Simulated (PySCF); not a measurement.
# AlH₆NSi: core binding energies at several levels of theory, part 3 of 3

PySCF 2.14.0. Atoms count from 0. Earlier steps stand in the parts before.

### Step 10. X-ray photoelectron lines: SCAN, non-relativistic

What the job is given:

```
{"job": {"kind": "xps", "x2c": false}, "charge": 0, "multiplicity": 1}
Al     1.806816    -0.038438    -0.006795
N      0.130983     0.024364     0.620385
Si    -1.387016     0.011741    -0.235804
H      2.982365     0.010516     1.057668
H      2.008787    -0.138394    -1.574841
H      0.036247     0.095329     1.632850
H     -2.249477    -1.150578     0.152262
H     -2.189074     1.252479     0.014198
H     -1.081247    -0.084355    -1.693922
```

Method: delta-SCF UKS SCAN, pcX-2 on the ionised atom, pcseg-1 elsewhere, non-relativistic.

Standard output:

```text
ground state, core basis on atom 0 (Al), 122 functions
  cycle   1  E = -590.21981723  |g| = 5.95e-01
  cycle   2  E = -589.98326775  |g| = 1.09e+00
  cycle   3  E = -590.28153137  |g| = 1.47e-01
  cycle   4  E = -590.28811885  |g| = 2.64e-02
  cycle   5  E = -590.28833357  |g| = 4.73e-03
  cycle   6  E = -590.28834348  |g| = 1.65e-03
  cycle   7  E = -590.28834305  |g| = 5.15e-04
  cycle   8  E = -590.28834384  |g| = 5.27e-05
  E(ground) = -590.31810945 Eh
hole in Al 1s of atom 0
  cycle   1  E = -531.82890540  |g| = 3.95e+00
  cycle   2  E = -531.28385842  |g| = 2.14e+00
  cycle   3  E = -532.31748025  |g| = 7.79e-01
  cycle   4  E = -532.79032591  |g| = 2.33e-01
  cycle   5  E = -532.79466716  |g| = 2.19e-01
  cycle   6  E = -532.81807307  |g| = 5.67e-02
  cycle   7  E = -532.81965386  |g| = 6.26e-03
  cycle   8  E = -532.81968157  |g| = 2.29e-03
  cycle   9  E = -532.81968631  |g| = 7.64e-04
  cycle  10  E = -532.81968549  |g| = 3.72e-04
  E(ion) = -532.85150648 Eh   <S^2> = 0.7531   hole on atom = 1.000   binding energy = 1563.746 eV
hole in Al 2p of atom 0
  cycle   1  E = -587.04021869  |g| = 1.06e+00
  cycle   2  E = -586.42963149  |g| = 1.16e+00
  cycle   3  E = -587.19486891  |g| = 3.63e-01
  cycle   4  E = -587.29168577  |g| = 1.98e-01
  cycle   5  E = -587.30613335  |g| = 9.95e-02
  cycle   6  E = -587.31110957  |g| = 2.20e-02
  cycle   7  E = -587.31141755  |g| = 3.44e-03
  cycle   8  E = -587.31143305  |g| = 1.52e-03
  cycle   9  E = -587.31143863  |g| = 1.04e-03
  cycle  10  E = -587.31144371  |g| = 4.65e-04
  E(ion) = -587.34816473 Eh   <S^2> = 0.7614   hole on atom = 1.003   binding energy = 80.816 eV
  2p3/2 = 80.370 eV   2p1/2 = 80.922 eV
ground state, core basis on atom 1 (N), 111 functions
  cycle   1  E = -590.27061560  |g| = 4.62e-02
  cycle   2  E = -590.27061630  |g| = 1.62e-02
  cycle   3  E = -590.27054677  |g| = 2.36e-02
  cycle   4  E = -590.27066970  |g| = 2.53e-03
  cycle   5  E = -590.27067201  |g| = 2.48e-04
  E(ground) = -590.33399037 Eh
hole in N 1s of atom 1
  cycle   1  E = -574.71215592  |g| = 1.86e+00
  cycle   2  E = -574.08422525  |g| = 2.06e+00
  cycle   3  E = -575.39249200  |g| = 3.51e-01
  cycle   4  E = -575.43258435  |g| = 5.85e-02
  cycle   5  E = -575.43398415  |g| = 1.33e-02
  cycle   6  E = -575.43407851  |g| = 3.18e-03
  cycle   7  E = -575.43408456  |g| = 1.11e-03
  cycle   8  E = -575.43408616  |g| = 2.70e-04
  E(ion) = -575.49579060 Eh   <S^2> = 0.7657   hole on atom = 1.000   binding energy = 403.768 eV
ground state, core basis on atom 2 (Si), 122 functions
  cycle   1  E = -590.29510253  |g| = 2.95e-02
  cycle   2  E = -590.29511305  |g| = 2.24e-02
  cycle   3  E = -590.29519152  |g| = 9.13e-03
  cycle   4  E = -590.29520212  |g| = 5.17e-03
  cycle   5  E = -590.29521100  |g| = 3.13e-04
  E(ground) = -590.32007133 Eh
hole in Si 1s of atom 2
  cycle   1  E = -521.53253701  |g| = 4.32e+00
  cycle   2  E = -521.02314604  |g| = 2.30e+00
  cycle   3  E = -521.86550102  |g| = 9.82e-01
  cycle   4  E = -522.51748891  |g| = 3.57e-01
  cycle   5  E = -522.53271854  |g| = 3.03e-01
  cycle   6  E = -522.57749070  |g| = 4.85e-02
  cycle   7  E = -522.57876968  |g| = 8.84e-03
  cycle   8  E = -522.57882351  |g| = 1.94e-03
  cycle   9  E = -522.57882444  |g| = 6.24e-04
  cycle  10  E = -522.57882647  |g| = 1.72e-04
  E(ion) = -522.61037780 Eh   <S^2> = 0.7523   hole on atom = 1.000   binding energy = 1842.475 eV
hole in Si 2p of atom 2
  cycle   1  E = -586.02445229  |g| = 1.22e+00
  cycle   2  E = -585.88802184  |g| = 1.08e+00
  cycle   3  E = -586.30852703  |g| = 2.36e-01
  cycle   4  E = -586.33678308  |g| = 1.20e-01
  cycle   5  E = -586.34175171  |g| = 6.15e-02
  cycle   6  E = -586.34368080  |g| = 5.42e-03
  cycle   7  E = -586.34369488  |g| = 1.92e-03
  cycle   8  E = -586.34369534  |g| = 2.54e-04
  E(ion) = -586.38004070 Eh   <S^2> = 0.7516   hole on atom = 1.003   binding energy = 107.214 eV
  2p3/2 = 106.995 eV   2p1/2 = 107.611 eV
```

Run time: 13 s. Hardware: 1 thread of Arm Neoverse V1, shared host; peak memory 0.44 GiB.

Binding energies by hole, beside the orbital energy of the ground state; the difference holds orbital relaxation and, for a density functional, its self-interaction error:

| hole | stands for | environment | ΔSCF (eV; 2p as the shell's mean) | −ε (eV) | ⟨S²⟩ |
| --- | --- | --- | --- | --- | --- |
| Al1s on Al0 | Al0 | aluminium bonded to N, 2 H | 1563.75 | 1515.0 | 0.753 |
| Al2p on Al0 | Al0 | aluminium bonded to N, 2 H | 80.55 | 70.6 | 0.761 |
| N1s on N1 | N1 | nitrogen bonded to Al, Si, H | 403.77 | 385.3 | 0.766 |
| Si1s on Si2 | Si2 | silicon bonded to N, 3 H | 1842.47 | 1789.3 | 0.752 |
| Si2p on Si2 | Si2 | silicon bonded to N, 3 H | 107.20 | 96.3 | 0.752 |

With the spin-orbit splitting: Al0 2p3/2 80.37, 2p1/2 80.92 eV; Si2 2p3/2 106.99, 2p1/2 107.61 eV. The table gives each 2p level as the mean over the whole 2p shell (two parts 2p3/2, one part 2p1/2), which differs a little from the single hole in the log.

### Step 11. Outcome

What follows sums up all 3 parts.

| quantity | value |
| --- | --- |
| point group | Cs |
| rotational constants (main isotopes) | 27.68, 3.00, 2.80 GHz |
| Al1s binding energies, SCAN/pcX-2 | Al0 1566.90 eV |
| Al2p binding energies, SCAN/pcX-2 | Al0 80.51 eV |
| N1s binding energies, SCAN/pcX-2 | N1 403.98 eV |
| Si1s binding energies, SCAN/pcX-2 | Si2 1846.82 eV |
| Si2p binding energies, SCAN/pcX-2 | Si2 107.16 eV |
| Al1s binding energies, B3LYP/pcX-2 | Al0 1565.82 eV |
| Al2p binding energies, B3LYP/pcX-2 | Al0 80.65 eV |
| N1s binding energies, B3LYP/pcX-2 | N1 403.84 eV |
| Si1s binding energies, B3LYP/pcX-2 | Si2 1845.50 eV |
| Si2p binding energies, B3LYP/pcX-2 | Si2 107.16 eV |
| Al1s binding energies, PBE0/pcX-2 | Al0 1564.99 eV |
| Al2p binding energies, PBE0/pcX-2 | Al0 80.36 eV |
| N1s binding energies, PBE0/pcX-2 | N1 403.40 eV |
| Si1s binding energies, PBE0/pcX-2 | Si2 1844.62 eV |
| Si2p binding energies, PBE0/pcX-2 | Si2 106.80 eV |
| Al1s binding energies, PBE/pcX-2 | Al0 1563.97 eV |
| Al2p binding energies, PBE/pcX-2 | Al0 80.07 eV |
| N1s binding energies, PBE/pcX-2 | N1 403.13 eV |
| Si1s binding energies, PBE/pcX-2 | Si2 1843.49 eV |
| Si2p binding energies, PBE/pcX-2 | Si2 106.49 eV |
| Al1s binding energies, HF/pcX-2 | Al0 1567.52 eV |
| Al2p binding energies, HF/pcX-2 | Al0 79.88 eV |
| N1s binding energies, HF/pcX-2 | N1 403.40 eV |
| Si1s binding energies, HF/pcX-2 | Si2 1847.73 eV |
| Si2p binding energies, HF/pcX-2 | Si2 106.60 eV |
| Al1s binding energies, SCAN/pcX-1 | Al0 1566.98 eV |
| Al2p binding energies, SCAN/pcX-1 | Al0 80.63 eV |
| N1s binding energies, SCAN/pcX-1 | N1 404.01 eV |
| Si1s binding energies, SCAN/pcX-1 | Si2 1846.93 eV |
| Si2p binding energies, SCAN/pcX-1 | Si2 107.37 eV |
| Al1s binding energies, SCAN/def2-TZVP | Al0 1569.73 eV |
| Al2p binding energies, SCAN/def2-TZVP | Al0 80.81 eV |
| N1s binding energies, SCAN/def2-TZVP | N1 404.60 eV |
| Si1s binding energies, SCAN/def2-TZVP | Si2 1850.69 eV |
| Si2p binding energies, SCAN/def2-TZVP | Si2 107.43 eV |
| Al1s binding energies, SCAN/pcX-2, non-relativistic | Al0 1563.75 eV |
| Al2p binding energies, SCAN/pcX-2, non-relativistic | Al0 80.55 eV |
| N1s binding energies, SCAN/pcX-2, non-relativistic | N1 403.77 eV |
| Si1s binding energies, SCAN/pcX-2, non-relativistic | Si2 1842.47 eV |
| Si2p binding energies, SCAN/pcX-2, non-relativistic | Si2 107.20 eV |

Single values in the summary come from the first run of each kind that ended normally (SCAN/pcX-2), which need not be the best level. Over 17 steps the energy fell by 0.569 eV; of the close pairs, Al0–H4 changed most, 1.524 to 1.584 Å.
